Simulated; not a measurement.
## Surface energy (computed: (100) face) of bcc Cs at several levels of theory

No measured value is used here.

| level (code) | value (J/m²) |
|---|---|
| LDA | ? |
| PBE | 0.07 |
| PBEsol | 0.08 |

Task: What belongs in the gaps?

Result: 
- LDA, value (J/m²): 0.10

Computed faces are unreconstructed, on thin slabs of six atomic layers (LDA) or four (PBE and PBEsol). Each level is taken at its own relaxed cell. The program's density-functional and Hartree–Fock values are scalar-relativistic unless marked +SOC, with PAW data made under PBE.
